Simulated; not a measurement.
The gradient vanishes at this geometry of [C2H3]+ (point group C2v).

```xyz
5

C      0.7533    -0.1160     0.0275
C     -0.4818     0.0752    -0.0175
H      1.8232    -0.2824     0.0664
H     -0.9071     1.0914     0.0176
H     -1.1876    -0.7682    -0.0940
```
Charge +1, spin multiplicity 1.

Problem. A frequency calculation with PBE0/def2-TZVP, unrestricted as run follows. What does it show?

Solution. Minimum. Vibrational wavenumbers (cm⁻¹): 228, 674, 842, 1077, 1164, 1798, 3016, 3070, 3298. No other multiplicity that converged ends lower. At this point <S²> = 0.00.
